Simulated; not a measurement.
This session for a geometry optimisation of C₄H₅F, SMILES C#CCCF with the DFT code, driven from Python holds a mistake.

Notebook, run cell by cell (the value of a cell's last expression is shown):

In [1]:
```python
import dft as az
import numpy as np
import pandas as pd
```

In [2]:
```python
geometry_ang = [
    ("C", (-2.0303, 0.7874, -0.527)),
    ("C", (-1.1631, 0.1671, -0.142)),
    ("C", (-0.0692, -0.6448, 0.3336)),
    ("C", (1.3759, 0.042, 0.0996)),
    ("F", (1.5948, -0.0053, -1.244)),
    ("H", (-2.8931, 1.4347, -0.8994)),
    ("H", (-0.1357, -0.8192, 1.4256)),
    ("H", (-0.0114, -1.6032, -0.1605)),
    ("H", (2.1065, -0.487, 0.664)),
    ("H", (1.3086, 1.0772, 0.4533)),
]
c4h5f = az.Crystal.molecule()
for symbol, xyz in geometry_ang:
    c4h5f = c4h5f.atom(symbol, xyz)
```

In [3]:
```python
job = (
    c4h5f.calculation()
    .basis(gaussian="def2-SVP")
    .functional("pbe")
)
symbols = [site.symbol for site in c4h5f.cartesian_sites]
start = np.array([site.position_ang for site in c4h5f.cartesian_sites], dtype=float)
r = job.relax(force_tolerance=0.01, max_steps=30).report
end = np.array(r["positions_ang"])
```
```text
Traceback (most recent call last):
  File "<cell 3>", line 8, in <module>
    r = job.relax(force_tolerance=0.01, max_steps=30).report
        ^^^^^^^^^^^^^^^^^^^^^^^^^^^^^^^^^^^^^^^^^^^^^^^^^^^^
AttributeError: 'Calculation' object has no attribute 'report'
```

Why does it end like this?

The fault: the calculation is never run. The cap on steps that the faulty run carried goes too. The correction:

```diff
--- before
+++ after
@@
 start = np.array([site.position_ang for site in c4h5f.cartesian_sites], dtype=float)
-r = job.relax(force_tolerance=0.01, max_steps=30).report
+r = job.relax(force_tolerance=0.01).run(threads=1, pin="off").report
 end = np.array(r["positions_ang"])
```

Notebook, run cell by cell (the value of a cell's last expression is shown):

(earlier cells as before)

```python
job = (
    c4h5f.calculation()
    .basis(gaussian="def2-SVP")
    .functional("pbe")
)
symbols = [site.symbol for site in c4h5f.cartesian_sites]
start = np.array([site.position_ang for site in c4h5f.cartesian_sites], dtype=float)
r = job.relax(force_tolerance=0.01).run(threads=1, pin="off").report
end = np.array(r["positions_ang"])
```

    

```python
for key in ("converged", "free_energy_ev", "reference_energy_ev", "n_frozen", "n_occupied", "n_virtual"):
    print(f"{key:22s} {r[key]}")

print("final positions (A) and the move of each atom")
for symbol, xyz, old in zip(symbols, end, start):
    print(f"{symbol:2s} {xyz[0]:10.5f} {xyz[1]:10.5f} {xyz[2]:10.5f}   {np.linalg.norm(xyz - old):7.4f}")
```

    converged              True
    free_energy_ev         -6930.704165267748
    reference_energy_ev    -6930.704165267748
    n_frozen               0
    n_occupied             [19, 19]
    n_virtual              [76, 76]
    final positions (A) and the move of each atom
    C    -2.09567    0.81641   -0.57133    0.0841
    C    -1.15654    0.15640   -0.15145    0.0157
    C    -0.02521   -0.61488    0.35739    0.0583
    C     1.34200    0.02521    0.09986    0.0378
    F     1.59208    0.11156   -1.25628    0.1175
    H    -2.92691    1.39572   -0.94772    0.0707
    H    -0.13387   -0.76338    1.45542    0.0633
    H    -0.03029   -1.63186   -0.09362    0.0752
    H     2.13697   -0.59417    0.57376    0.1434
    H     1.38045    1.04788    0.53716    0.1143

```python
charges = r["charge_distribution"]
table = pd.DataFrame({"atom": symbols, "mulliken": charges["mulliken_charges_e"], "lowdin": charges["lowdin_charges_e"]})
print(table.round(3).to_string())
print("dipole (e A):", np.round(charges["dipole_moment_e_ang"], 4) + 0.0)
with open("c4h5f_opt.xyz", "w") as handle:
    handle.write(f"{len(symbols)}\nrelaxed C4H5F\n")
    handle.writelines(f"{s:2s} {x:11.6f} {y:11.6f} {z:11.6f}\n" for s, (x, y, z) in zip(symbols, end))
```

      atom  mulliken  lowdin
    0    C    -0.442  -0.056
    1    C     0.288  -0.069
    2    C    -0.015  -0.027
    3    C     0.223   0.042
    4    F    -0.235   0.036
    5    H     0.016   0.027
    6    H     0.051   0.039
    7    H     0.059   0.034
    8    H     0.025  -0.014
    9    H     0.030  -0.011
    dipole (e A): [ 0.0215 -0.0922  0.3476]

It writes `c4h5f_opt.xyz`:
```text
10
relaxed C4H5F
C    -2.095674    0.816412   -0.571326
C    -1.156540    0.156402   -0.151445
C    -0.025211   -0.614882    0.357389
C     1.341998    0.025214    0.099860
F     1.592076    0.111556   -1.256276
H    -2.926912    1.395724   -0.947717
H    -0.133870   -0.763376    1.455423
H    -0.030289   -1.631863   -0.093622
H     2.136966   -0.594169    0.573759
H     1.380454    1.047881    0.537155
```

Reading the output:
- Total energies depend on the basis set; only differences at equal settings carry meaning.
- The end point is the stationary point reached from this start; no frequency run checks that it is a minimum, and the basis set is modest.
- The Löwdin charges here are taken after orthogonalising the functions within each atom; they differ from plain Löwdin charges, and their signs can be unphysical.
- Run time: 26 s on 1 thread of Arm Neoverse V1 (shared host), peak memory 0.23 GiB.

(Lines on the test bed's own set-up are left out of the output.)
